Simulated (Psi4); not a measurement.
# BSiH5 (boranylsilane) at SVWN5/def2-TZVP

What is the vertical singlet–triplet gap of BSiH5 (boranylsilane) at SVWN5/def2-TZVP? 

The calculation is run with Psi4 1.11.

1 further run of the same task is left out (set aside as unsound or not needed).

## 1. The structure to begin with

BSiH5 has 7 atoms, charge 0, and is taken as a singlet. As SMILES, `B[SiH3]`. The coordinates come from a PBE0-D4/def2-TZVP relaxation.

Bond lengths: B1–Si2 2.010 Å, B1–H3 1.196 Å, B1–H4 1.195 Å, Si2–H5 1.492 Å, Si2–H6 1.492 Å, Si2–H7 1.487 Å. Angles: B1–Si2–H5 108.8°, B1–Si2–H6 108.8°, B1–Si2–H7 115.1°, Si2–B1–H3 118.9°, Si2–B1–H4 123.6°, H5–Si2–H6 107.3°, H5–Si2–H7 108.3°, H6–Si2–H7 108.3°, H3–B1–H4 117.5°.

## 2. Energy and forces at SVWN5/def2-TZVP

Contents of bh5si.inp:

```
memory 2200 MB

molecule m {
  B
  Si 1 2.009933
  H 1 1.19642 2 118.94554
  H 1 1.194994 3 117.45115 2 -179.99763
  H 2 1.492369 1 108.78924 4 121.71038
  H 2 1.492263 5 107.3331 1 -117.54871
  H 2 1.487359 6 108.28026 5 116.68502
  symmetry c1
  no_reorient
  no_com
}

set basis def2-TZVP
set puream true
set e_convergence 1e-09
set d_convergence 1e-08
set scf_type pk
set dft_radial_points 99
set dft_spherical_points 590

result, w = gradient("scf", dft_functional={"name": "SVWN5", "x_functionals": {"LDA_X": {}}, "c_functionals": {"LDA_C_VWN": {}}}, return_wfn=True)
oeprop(w, "QUADRUPOLE", "WIBERG_LOWDIN_INDICES", "LOWDIN_CHARGES")
print_variables()
```

Command:

```
psi4 -i bh5si.inp -o bh5si.out -n 1
```

bh5si.out:

```text
[...]
  Running in c1 symmetry.
[...]
  Nuclear repulsion =   47.564449245815545
[...]
  Multiplicity = 1
[...]
  Nalpha       = 12
  Nbeta        = 12
[...]
    Number of basis functions: 98
[...]
   @RKS iter   1:  -315.62231865553730   -3.42313e-01   5.51107e-03 ADIIS/DIIS
[...]
   @RKS iter  11:  -315.80152996796716   -1.47793e-12   1.37430e-09 DIIS
[...]
    Orbital Energies [Eh]
    ---------------------
    Doubly Occupied:
       1A    -65.093736     2A     -6.455545     3A     -5.004977
       4A     -3.444842     5A     -3.444502     6A     -3.443344
       7A     -0.506743     8A     -0.432376     9A     -0.330448
      10A     -0.314038    11A     -0.294159    12A     -0.268711
[...]
  @RKS Final Energy:  -315.80152996796716
   => Energetics <=
    Nuclear Repulsion Energy =             47.5644492458155455
    One-Electron Energy =                -531.5106417684330609
    Two-Electron Energy =                 193.3478676162704915
    DFT Exchange-Correlation Energy =     -25.2032050616201353
    Empirical Dispersion Energy =           0.0000000000000000
    VV10 Nonlocal Energy =                  0.0000000000000000
    Total Energy =                       -315.8015299679671557
[...]
  -Total Gradient:
     Atom            X                  Y                   Z
    ------   -----------------  -----------------  -----------------
       1       -0.000004011268    -0.000404713923    -0.009750393273
       2       -0.000032538284     0.002082700239     0.009600341637
       3        0.000002078714    -0.003663779403     0.001633508943
       4        0.000001471189     0.003540159391     0.001910708879
       5       -0.002194952700    -0.001950013814    -0.000934273891
       6        0.002226664761    -0.001964559985    -0.000946537959
       7        0.000001288101     0.002360048212    -0.001513152027
[...]
 Multipole Moments:
 ------------------------------------------------------------------------------------
     Multipole            Electronic (a.u.)      Nuclear  (a.u.)        Total (a.u.)
 ------------------------------------------------------------------------------------
 L = 1.  Multiply by 2.5417464519 to convert [e a0] to [Debye]
 Dipole X            :         -0.0001072            0.0000434           -0.0000638
 Dipole Y            :         -0.1608341            0.1610882            0.0002541
 Dipole Z            :         -0.7791988            0.6811895           -0.0980092
 Magnitude           :                                                    0.0980096
 L = 2.  Multiply by 1.3450342976 to convert [e a0^2] to [Debye ang]
 Quadrupole XX       :        -26.7984528           10.3221313          -16.4763215
 Quadrupole XY       :         -0.0000431            0.0000272           -0.0000159
[...]
```

Run time: 22 s. Hardware: 1 thread of AMD EPYC 7R43 (Zen 3), shared host; peak memory 0.66 GiB.

## 3. The triplet

Contents of calc.inp:

```
memory 2200 MB

molecule {
  0 3
  B     -0.08163617    -2.24688436     0.38607105
  Si     0.16837460     1.48400193    -0.28062433
  H     -2.12783162    -3.19477099     0.54820955
  H      1.71284776    -3.59520395     0.63381414
  H     -1.16407129     2.06622654    -2.69701713
  H     -1.17843321     2.86614761     1.77558667
  H      2.78640117     2.49217081    -0.45258941
  units au
  symmetry c1
}

set {
  basis def2-TZVP
  reference uks
  puream true
  e_convergence 1e-09
  d_convergence 1e-08
  scf_type pk
  dft_radial_points 99
  dft_spherical_points 590
  maxiter 100
}

e, wfn = gradient('scf', dft_functional={"name": "SVWN5", "x_functionals": {"LDA_X": {}}, "c_functionals": {"LDA_C_VWN": {}}}, return_wfn=True)
oeprop(wfn, 'QUADRUPOLE', 'DIPOLE', 'WIBERG_LOWDIN_INDICES', title='SCF')
```

Command:

```
psi4 -n 1 calc.inp calc.out
```

calc.out (excerpt; [...] marks lines left out):

```text
[...]
  Running in c1 symmetry.
[...]
  Nuclear repulsion =   47.564448940982651
[...]
  Multiplicity = 3
[...]
  Nalpha       = 13
  Nbeta        = 11
[...]
    Number of basis functions: 98
[...]
   @UKS iter   1:  -315.24318121085400    3.68245e-02   7.40479e-03 ADIIS/DIIS
[...]
   @UKS iter  15:  -315.68214117444035   -1.08002e-11   9.85749e-09 DIIS
[...]
   @S^2 Observed:                2.003329580E+00
[...]
  @UKS Final Energy:  -315.68214117444035
   => Energetics <=
    Nuclear Repulsion Energy =             47.5644489409826505
    One-Electron Energy =                -530.7271948466966478
    Two-Electron Energy =                 192.6545188096879144
    DFT Exchange-Correlation Energy =     -25.1739140784142847
    Empirical Dispersion Energy =           0.0000000000000000
    VV10 Nonlocal Energy =                  0.0000000000000000
    Total Energy =                       -315.6821411744403463
[...]
  -Total Gradient:
     Atom            X                  Y                   Z
    ------   -----------------  -----------------  -----------------
       1        0.001188594523     0.033174148754    -0.005929374403
       2        0.001978982564    -0.010771245018     0.001963689171
       3        0.016691757452    -0.017580224058     0.003206234499
       4       -0.020519534734    -0.013851719252     0.002404536764
       5        0.002838930244     0.002331573036     0.004158448131
       6        0.002882554537     0.000727028676    -0.004716882632
       7       -0.005061119151     0.005970627786    -0.001086685455
[...]
 Multipole Moments:
 ------------------------------------------------------------------------------------
     Multipole            Electronic (a.u.)      Nuclear  (a.u.)        Total (a.u.)
 ------------------------------------------------------------------------------------
[...]
```

Run time: 39 s. Hardware: 1 thread of AMD EPYC 7R43 (Zen 3), shared host; peak memory 0.65 GiB.

## 4. Outcome

At SVWN5/def2-TZVP:

| quantity | value |
| --- | --- |
| singlet: total energy | -315.80153 Eh |
| singlet: dipole moment | 0.25 D |
| singlet: HOMO energy | -7.31 eV |
| singlet: LUMO energy | -3.77 eV |
| singlet: HOMO–LUMO gap | 3.54 eV |
| singlet: largest force on an atom | 0.505 eV/Å |
| triplet: total energy | -315.68214 Eh |
| triplet: dipole moment | 1.64 D |
| triplet: HOMO energy (highest over α and β) | -4.15 eV |
| triplet: ⟨S²⟩ | 2.003 |
| triplet: largest force on an atom | 1.734 eV/Å |
| vertical energy of the triplet above the singlet | 3.249 eV |

What this shows: At this shape the triplet lies 3.25 eV (75 kcal/mol) above the singlet. The largest force (singlet) is 0.51 eV/Å: the shape isn't a stationary point for this species at this level.
